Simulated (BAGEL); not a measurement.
# ROHF/6-31G(d) (density fitting with cc-pvqz-jkfit, spherical functions) run of N2H3 (hydrazinyl radical)

Aim: the energy change on altering one bond length of N2H3 (hydrazinyl radical) at ROHF/6-31G* (density fitting with cc-pvqz-jkfit, spherical functions), from 2 runs. 

The calculation is run with BAGEL 1.2.2.

1 further run of the same task is left out (set aside as unsound or not needed). Runs told in other sessions of the task aren't counted.

**1. The structure to begin with**

N2H3 has 5 atoms, charge 0, and is taken as a doublet. As SMILES, `[NH]N`. Geometry: relaxed at PBE0-D4/def2-TZVP. This is one conformer, not always the lowest.

Bond lengths: N1–N2 1.338 Å, N1–H3 1.021 Å, N2–H4 1.008 Å, N2–H5 1.012 Å. Angles: N1–N2–H4 113.9°, N1–N2–H5 120.9°, N2–N1–H3 106.1°, H4–N2–H5 114.6°.

**2. A single-point energy at ROHF/6-31G(d) (density fitting with cc-pvqz-jkfit, spherical functions)**

Input file calc.json:

```json
{ "bagel" : [

{
  "title" : "molecule",
  "basis" : "6-31gs.json",
  "df_basis" : "cc-pvqz-jkfit",
  "angstrom" : true,
  "geometry" : [
    { "atom" : "N", "xyz" : [   -0.187600,   -0.818050,    0.454040 ] },
    { "atom" : "N", "xyz" : [   -0.128660,    0.235610,   -0.368450 ] },
    { "atom" : "H", "xyz" : [    0.759840,   -0.951450,    0.811270 ] },
    { "atom" : "H", "xyz" : [   -1.030950,    0.592300,   -0.640030 ] },
    { "atom" : "H", "xyz" : [    0.587360,    0.941580,   -0.256830 ] }
  ]
},
{
  "title" : "rohf",
  "nopen" : 1
},
{
  "title" : "print",
  "file" : "orbitals.molden",
  "orbitals" : true
}

]}
```

The basis set 6-31G* is read from a file made from the Basis Set Exchange's data (not shown).

Started as:

```console
$ BAGEL_NUM_THREADS=1 BAGEL calc.json > calc.out
```

Output:

```text
* using 1 threads per process

  ===============================================================
  ===============================================================

  *** Geometry ***

  { "atom" : "N", "xyz" : [     -0.354513,     -1.545890,      0.858011 ] },
  { "atom" : "N", "xyz" : [     -0.243132,      0.445238,     -0.696270 ] },
  { "atom" : "H", "xyz" : [      1.435889,     -1.797980,      1.533078 ] },
  { "atom" : "H", "xyz" : [     -1.948213,      1.119285,     -1.209481 ] },
  { "atom" : "H", "xyz" : [      1.109950,      1.779328,     -0.485338 ] },

  Number of auxiliary basis functions:      365

  Since a DF basis is specified, we compute 2- and 3-index integrals:
    o Being stored without compression. Storage requirement is 0.003 GB

  Number of basis functions:       34
  Number of electrons      :       17

    * METHOD: MOLECULE                             0.07

  *** Open-shell HF ***

  === Nuclear Repulsion ===
    36.7279946837

      * DIIS with orbital gradients will be used.

  === ROHF iteration (6-31gs.json) ===
      0       -110.45846824          0.06287025           0.01
      1       -110.53925309          0.02636100           0.01
      2       -110.55454337          0.01253988           0.01
      3       -110.55929882          0.00326956           0.01
      4       -110.56063801          0.00186717           0.01
      5       -110.56132972          0.00130176           0.01
      6       -110.56159236          0.00015703           0.01
      7       -110.56181821          0.00007994           0.01
      8       -110.56181597          0.00004527           0.01
      9       -110.56181396          0.00002700           0.01
     10       -110.56181809          0.00001669           0.01
     11       -110.56181844          0.00000927           0.01
     12       -110.56181940          0.00000246           0.01
     13       -110.56181877          0.00000117           0.01
     14       -110.56181866          0.00000063           0.01
     15       -110.56181864          0.00000029           0.01
     16       -110.56181863          0.00000017           0.01
     17       -110.56181863          0.00000010           0.01
     18       -110.56181864          0.00000007           0.01
     19       -110.56181864          0.00000004           0.01
     20       -110.56181865          0.00000002           0.01
     21       -110.56181865          0.00000001           0.01
     22       -110.56181865          0.00000000           0.01
    * SCF iteration converged.

    * S^2 (ROHF) is 0.7500

    * Permanent dipole moment:
           (   -0.492183,    -0.846471,    -0.005208) a.u.

    * METHOD: ROHF                                 0.24

    * METHOD: PRINT                                0.00

  ===============================================================
```

Wall time 0.44 s (1 thread of Arm Neoverse V2, shared host).

**3. The distorted shape at the same level**

Input file input.json:

```json
{ "bagel": [

{
  "title": "molecule",
  "basis": "6-31gs.json",
  "df_basis": "cc-pvqz-jkfit",
  "angstrom": true,
  "geometry": [
    { "atom": "N", "xyz": [   -0.205284,   -1.134179,    0.700811 ] },
    { "atom": "N", "xyz": [   -0.128660,    0.235610,   -0.368450 ] },
    { "atom": "H", "xyz": [    0.742156,   -1.267579,    1.058041 ] },
    { "atom": "H", "xyz": [   -1.030950,    0.592300,   -0.640030 ] },
    { "atom": "H", "xyz": [    0.587360,    0.941580,   -0.256830 ] }
  ]
},
{ "title": "rohf", "nopen": 1 },
{ "title": "print", "file": "orbitals.molden", "orbitals": true }

]}
```

The basis set 6-31G* is read from a file made from the Basis Set Exchange's data (not shown).

Started as:

```console
$ BAGEL_NUM_THREADS=1 BAGEL input.json > input.out
```

Output:

```text
* using 1 threads per process

  ===============================================================
  ===============================================================

  *** Geometry ***

  { "atom" : "N", "xyz" : [     -0.387931,     -2.143288,      1.324341 ] },
  { "atom" : "N", "xyz" : [     -0.243132,      0.445238,     -0.696270 ] },
  { "atom" : "H", "xyz" : [      1.402472,     -2.395377,      1.999408 ] },
  { "atom" : "H", "xyz" : [     -1.948213,      1.119285,     -1.209481 ] },
  { "atom" : "H", "xyz" : [      1.109950,      1.779328,     -0.485338 ] },

  Number of auxiliary basis functions:      365

  Since a DF basis is specified, we compute 2- and 3-index integrals:
    o Being stored without compression. Storage requirement is 0.003 GB

  Number of basis functions:       34
  Number of electrons      :       17

    * METHOD: MOLECULE                             0.07

  *** Open-shell HF ***

  === Nuclear Repulsion ===
    31.3250021856

      * DIIS with orbital gradients will be used.

  === ROHF iteration (6-31gs.json) ===
      0       -110.40025427          0.05356829           0.01
      1       -110.46898641          0.01836970           0.01
      2       -110.48274334          0.01009993           0.01
      3       -110.48772143          0.00406566           0.01
      4       -110.49082585          0.00306922           0.01
      5       -110.49236860          0.00129470           0.01
      6       -110.49272079          0.00039757           0.01
      7       -110.49279086          0.00019074           0.01
      8       -110.49280817          0.00011605           0.01
      9       -110.49280869          0.00006797           0.01
     10       -110.49281292          0.00002911           0.01
     11       -110.49281377          0.00001492           0.01
     12       -110.49281501          0.00000665           0.01
     13       -110.49281453          0.00000351           0.01
     14       -110.49281443          0.00000190           0.01
     15       -110.49281444          0.00000107           0.01
     16       -110.49281448          0.00000037           0.01
     17       -110.49281449          0.00000019           0.01
     18       -110.49281450          0.00000009           0.01
     19       -110.49281450          0.00000004           0.01
     20       -110.49281449          0.00000003           0.01
     21       -110.49281449          0.00000002           0.01
     22       -110.49281449          0.00000001           0.01
     23       -110.49281449          0.00000001           0.01
    * SCF iteration converged.

    * S^2 (ROHF) is 0.7500

    * Permanent dipole moment:
           (   -0.496586,    -0.557606,    -0.266404) a.u.

    * METHOD: ROHF                                 0.28

    * METHOD: PRINT                                0.00

  ===============================================================
```

Wall time 0.48 s (1 thread of Arm Neoverse V2, shared host).

**4. What came out**

Level: ROHF/6-31G* (density fitting with cc-pvqz-jkfit, spherical functions).

| quantity | value |
| --- | --- |
| first shape: total energy | -110.56182 Eh |
| first shape: dipole moment | 2.49 D |
| first shape: ⟨S²⟩ | 0.750 |
| distorted shape: total energy | -110.49281 Eh |
| distorted shape: dipole moment | 2.02 D |
| distorted shape: ⟨S²⟩ | 0.750 |
| energy change with the N1–N2 bond stretched from 1.338 to 1.739 Å | 1.878 eV |

With the N1–N2 bond stretched from 1.338 to 1.739 Å the energy rises by 1.88 eV (181 kJ/mol). The first shape isn't relaxed at this level, so the change isn't measured from a minimum.
